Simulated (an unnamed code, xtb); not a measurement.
**C3H8N2: 6 structures ranked**

6 gas-phase structures of C3H8N2, from a drawn sample of its isomers (lower ones may exist). Each was relaxed with GFN2-xTB; where two conformers were screened, the lower at r2SCAN-D4/def2-SVP//GFN2-xTB is listed:

A. `CC(C)=NN`, a singlet
B. `C/C=N\NC`, a singlet
C. `NNC1CC1`, a singlet
D. `C1CNNC1`, a singlet
E. `C=NCCN`, a singlet
F. `[H]/N=C\[C@H](C)N`, a singlet

**Question.** Estimate their order in r2SCAN-D4/def2-SVP//GFN2-xTB energy at these geometries, lowest first.

**Answer.** Calculated order at r2SCAN-D4/def2-SVP//GFN2-xTB: F (0.000), A (0.294), E (0.395), B (0.648), D (0.780), C (1.313) eV.

Energies above the lowest of each column, in eV; the last columns are at r2SCAN-D4/def2-SVP geometries and were run for some of them only (a dash: not run or not comparable):

```json
{"structure": "F", "GFN2-xTB": "0.161", "HF/STO-3G": "1.070", "r2SCAN-D4/def2-SVP//GFN2-xTB": "0.000", "r2SCAN-D4/def2-SVP": "0.000", "CCSD(T)/def2-SVP + ΔMP2/def2-TZVPP": "0.000"}
{"structure": "A", "GFN2-xTB": "0.013", "HF/STO-3G": "1.172", "r2SCAN-D4/def2-SVP//GFN2-xTB": "0.294", "r2SCAN-D4/def2-SVP": "0.294", "CCSD(T)/def2-SVP + ΔMP2/def2-TZVPP": "0.508"}
{"structure": "E", "GFN2-xTB": "0.204", "HF/STO-3G": "1.263", "r2SCAN-D4/def2-SVP//GFN2-xTB": "0.395", "r2SCAN-D4/def2-SVP": "0.407", "CCSD(T)/def2-SVP + ΔMP2/def2-TZVPP": "0.406"}
{"structure": "B", "GFN2-xTB": "0.100", "HF/STO-3G": "1.421", "r2SCAN-D4/def2-SVP//GFN2-xTB": "0.648", "r2SCAN-D4/def2-SVP": "0.649", "CCSD(T)/def2-SVP + ΔMP2/def2-TZVPP": "–"}
{"structure": "D", "GFN2-xTB": "0.000", "HF/STO-3G": "0.000", "r2SCAN-D4/def2-SVP//GFN2-xTB": "0.780", "r2SCAN-D4/def2-SVP": "0.801", "CCSD(T)/def2-SVP + ΔMP2/def2-TZVPP": "–"}
{"structure": "C", "GFN2-xTB": "0.889", "HF/STO-3G": "1.846", "r2SCAN-D4/def2-SVP//GFN2-xTB": "1.313", "r2SCAN-D4/def2-SVP": "–", "CCSD(T)/def2-SVP + ΔMP2/def2-TZVPP": "–"}
```

CCSD(T)/def2-SVP + ΔMP2/def2-TZVPP puts F lowest of those it was run on; GFN2-xTB picks D, HF/STO-3G picks D. CCSD(T)/def2-SVP + ΔMP2/def2-TZVPP orders those it was run on as F (0.000), E (0.406), A (0.508) eV. Flexible structures stand in one conformer each, not always the lowest. Frequencies (r2SCAN-D4/def2-SVP) were run for A, E, F alone. ΔMP2 is the change of the MP2 energy from the smaller to the larger basis.

Over these structures GFN2-xTB departs from r2SCAN-D4/def2-SVP//GFN2-xTB by 0.240 eV on average once a common shift is removed. The r2SCAN-D4/def2-SVP//GFN2-xTB energy: about 2.1 s on a shared host (unnamed code).

Hardware for the timed runs behind this: 2 threads of Arm Neoverse V1. The machines were shared with other jobs. The unnamed code was a development build.
